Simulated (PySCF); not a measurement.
Gas-phase reaction: 2 CH3OH + C4H8 (isobutene) = 2 C2H6 + CH3COOH

Computed with PySCF and rigid-rotor harmonic-oscillator thermochemistry at 1 bar. The comparison is the NASA 1993 polynomial table, which mixes measured and estimated data. † marks an energy on the PBE0/def2-TZVP geometry and frequencies; other levels use their own. MP2 and CCSD(T) freeze the core. 6-31G* has spherical d functions here. All species are closed-shell singlets. B3LYP is the form with VWN-RPA correlation. MP2 isn't extrapolated to the basis-set limit; its ΔH°(298 K) is -223.8 kJ in def2-SVP and -188.7 kJ in def2-TZVPP. CCSD(T) isn't extrapolated to the basis-set limit. The harmonic model lacks anharmonicity and excited electronic states, which grow with temperature; levels with a mode under 35 cm⁻¹ are left out. Internal rotation in CH3OH, C4H8 (isobutene), C2H6, CH3COOH is treated as a harmonic vibration of one conformer, which makes the entropy rough.

```tsv
level	ΔH°(298 K), kJ	minus table	ΔG°(1200 K), kJ
table	-181.0	-	-144.3
B3LYP/def2-TZVP†	-196.2	-15.2	-165.5
CCSD(T)/def2-SVP†	-214.0	-33.0	-183.3
HF/6-31G*	-229.8	-48.8	-198.2
HF/def2-TZVP†	-197.4	-16.4	-166.7
M06-2X/def2-TZVP†	-184.8	-3.8	-154.1
MP2/def2-SVP†	-223.8	-42.8	-193.1
MP2/def2-TZVPP†	-188.7	-7.7	-158.0
PBE0/def2-QZVP†	-192.2	-11.2	-161.6
PBE0/def2-SVP†	-222.2	-41.2	-191.5
ωB97X-V/def2-TZVP†	-200.2	-19.2	-169.5
```
